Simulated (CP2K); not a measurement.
# SiH4S2 (Si(SH)2H2): MNDO

What is the vertical singlet–triplet gap of SiH4S2 (Si(SH)2H2) at MNDO? 

The results are computed with CP2K 2026.2.

1 further run of the same task is left out (set aside as unsound or not needed).

## Step 1: The system as given

The species is SiH4S2 (7 atoms), meant as a singlet with charge 0. As SMILES, `[H][Si]([H])(S)S`. Geometry: relaxed at GFN2-xTB. This is one conformer, not always the lowest.

Bond lengths: Si1–S2 2.149 Å, Si1–S4 2.149 Å, S2–H3 1.326 Å, S4–H5 1.326 Å, Si1–H6 1.449 Å, Si1–H7 1.449 Å. Angles: S2–Si1–S4 111.0°, Si1–S2–H3 97.0°, S2–Si1–H6 110.7°, S2–Si1–H7 104.1°, S4–Si1–H6 104.1°, S4–Si1–H7 110.7°, Si1–S4–H5 97.0°, H6–Si1–H7 116.4°.

## Step 2: The energy at MNDO

File run.inp:

```
&GLOBAL
  PROJECT_NAME run
  RUN_TYPE ENERGY
  PRINT_LEVEL MEDIUM
&END GLOBAL

&FORCE_EVAL
  METHOD Quickstep
  &DFT
    CHARGE 0
    MULTIPLICITY 1
    &QS
      METHOD MNDO
      EPS_DEFAULT 1.0E-10
      &SE
        &COULOMB
          CUTOFF [angstrom] 50
          RC_RANGE [angstrom] 0
        &END COULOMB
        &EXCHANGE
          CUTOFF [angstrom] 50
          RC_RANGE [angstrom] 0
        &END EXCHANGE
      &END SE
    &END QS
    &POISSON
      PERIODIC NONE
      POISSON_SOLVER ANALYTIC
    &END POISSON
    &SCF
      SCF_GUESS ATOMIC
      EPS_SCF 1.0E-07
      MAX_SCF 100
      &DIAGONALIZATION
        ALGORITHM STANDARD
      &END DIAGONALIZATION
      &MIXING
        METHOD DIRECT_P_MIXING
        ALPHA 0.4
      &END MIXING
    &END SCF
    &PRINT
      &MOMENTS
        PERIODIC F
        REFERENCE COM
        MAX_MOMENT 1
      &END MOMENTS
      &MO ON
        ENERGIES T
        OCCUPATION_NUMBERS T
        NDIGITS 6
        &EACH
          QS_SCF 0
        &END EACH
        ADD_LAST NUMERIC
      &END MO
      &HIRSHFELD OFF
      &END HIRSHFELD
    &END PRINT
  &END DFT
  &SUBSYS
    &CELL
      ABC [angstrom] 13.2 12.5 13.1
      PERIODIC NONE
    &END CELL
    &COORD
      Si     5.727440     6.234315     5.764410
      S      5.707340     6.227495     7.913110
      H      6.614160     7.178605     8.086900
      S      7.740890     6.191235     5.013100
      H      8.180900     5.208805     5.786590
      H      5.186050     7.476075     5.250660
      H      5.019100     5.023925     5.400830
    &END COORD
  &END SUBSYS
&END FORCE_EVAL
```

Command:

```
OMP_NUM_THREADS=1 cp2k.psmp run.inp > run.out
```

The program printed (excerpt; [...] marks lines left out):

```text
CP2K| version string:                                       CP2K version 2026.2
[...]
 GLOBAL| Method name                                                        CP2K
[...]
 GLOBAL| Run type                                                         ENERGY
[...]
                             - Atoms:                                          7
[...]
                             - Spherical basis functions:                     16
[...]
 Number of electrons:                                                         20
[...]
     1 P_Mix/Diag. 0.40E+00    0.0     0.71198237       -19.1002699824 -1.91E+01
[...]
    21 DIIS/Diag.  0.38E-07    0.0     0.00000004       -22.1116054863 -7.11E-14
  *** SCF run converged in    21 steps ***
  Core-core repulsion energy [eV]:                            811.69680237314503
  Core Hamiltonian energy [eV]:                              -962.28807827267303
  Two-electron integral energy [eV]:                         -902.19221734424366
  Electronic energy [eV]:                                   -1413.38418694479492
  Total energy [eV]:                                         -601.68738457164977
  Atomic reference energy [eV]:                               601.98571899312572
  Heat of formation [kcal/mol]:                                 6.87975574142781
[...]
 SE_DIPOLE| Moment [Debye]          0.81349859      -0.02308881       0.56589041
 SE_DIPOLE| Derivative [a.u.]       0.00000000       0.00000000       0.00000000
 ENERGY| Total FORCE_EVAL ( QS ) energy [hartree]            -22.111605486270761
[...]
```

Wall time 0.22 s (1 thread of Arm Neoverse V2, shared host).

## Step 3: The triplet, same level

File mol.inp:

```
&GLOBAL
 PROJECT mol
 RUN_TYPE ENERGY
 PRINT_LEVEL MEDIUM
&END GLOBAL
&FORCE_EVAL
 METHOD QS
 &DFT
  MULTIPLICITY 3
  UKS T
  ! Quickstep
  &QS
   METHOD MNDO
   EPS_DEFAULT 1.0E-10
   &SE
    &COULOMB
     CUTOFF [angstrom] 50
     RC_RANGE [angstrom] 0
    &END COULOMB
    &EXCHANGE
     CUTOFF [angstrom] 50
     RC_RANGE [angstrom] 0
    &END EXCHANGE
   &END SE
  &END QS
  ! cluster boundary conditions
  &POISSON
   PERIODIC NONE
   POISSON_SOLVER ANALYTIC
  &END POISSON
  ! SCF settings
  &SCF
   SCF_GUESS ATOMIC
   EPS_SCF 1.0E-07
   MAX_SCF 50
   &OT
    MINIMIZER DIIS
    PRECONDITIONER FULL_ALL
   &END OT
   &OUTER_SCF
    EPS_SCF 1.0E-07
    MAX_SCF 10
   &END OUTER_SCF
  &END SCF
  ! extra output
  &PRINT
   &MOMENTS
    PERIODIC F
    REFERENCE COM
    MAX_MOMENT 1
   &END MOMENTS
   &MO_CUBES
    NLUMO 1
    NHOMO -1
    WRITE_CUBE F
   &END MO_CUBES
   &HIRSHFELD OFF
   &END HIRSHFELD
  &END PRINT
 &END DFT
 &SUBSYS
  ! box in angstrom
  &CELL
   ABC 13.2 12.5 13.1
   PERIODIC NONE
  &END CELL
  &COORD
   Si     5.727440     6.234315     5.764410
   S      5.707340     6.227495     7.913110
   H      6.614160     7.178605     8.086900
   S      7.740890     6.191235     5.013100
   H      8.180900     5.208805     5.786590
   H      5.186050     7.476075     5.250660
   H      5.019100     5.023925     5.400830
  &END COORD
 &END SUBSYS
&END FORCE_EVAL
```

Command:

```
OMP_NUM_THREADS=1 cp2k.psmp -i mol.inp > mol.out 2>&1
```

The program printed (excerpt; [...] marks lines left out):

```text
CP2K| version string:                                       CP2K version 2026.2
[...]
 GLOBAL| Method name                                                        CP2K
[...]
 GLOBAL| Run type                                                         ENERGY
[...]
                             - Atoms:                                          7
[...]
                             - Spherical basis functions:                     16
[...]
 Number of electrons:                                                         11
[...]
     1 OT DIIS     0.15E+00    0.0     0.12095028       -19.8548425544 -1.99E+01
[...]
    17 OT DIIS     0.15E+00    0.0     0.00000005       -22.0160709379 -7.17E-12
  *** SCF run converged in    17 steps ***
  Core-core repulsion energy [eV]:                            811.69680237314503
  Core Hamiltonian energy [eV]:                              -942.32172979547033
  Two-electron integral energy [eV]:                         -936.92565976664309
  Electronic energy [eV]:                                   -1410.78455967879199
  Total energy [eV]:                                         -599.08775730564685
  Atomic reference energy [eV]:                               601.98571899312572
  Heat of formation [kcal/mol]:                                66.82858940393236
[...]
 SE_DIPOLE| Moment [Debye]          1.36820722       0.05702401      -3.89932280
 SE_DIPOLE| Derivative [a.u.]       0.00000000       0.00000000       0.00000000
 *** WARNING in qs_scf_post_se.F:140 :: Printing of MO cube files not ***
 *** implemented for Semi-Empirical method.                           ***
 ENERGY| Total FORCE_EVAL ( QS ) energy [hartree]            -22.016070937946914
[...]
```

Wall time 0.95 s (1 thread of Arm Neoverse V2, shared host).

## Step 4: Summary of results

At MNDO:

| quantity | value |
| --- | --- |
| singlet: total energy | -22.11161 Eh |
| singlet: dipole moment | 0.99 D |
| singlet: HOMO energy | -10.20 eV |
| singlet: heat of formation | 6.9 kcal/mol |
| triplet: total energy | -22.01607 Eh |
| triplet: dipole moment | 4.13 D |
| triplet: heat of formation | 66.8 kcal/mol |
| vertical energy of the triplet above the singlet | 2.600 eV |

**Reading.** At this shape the triplet lies 2.60 eV (251 kJ/mol) above the singlet.
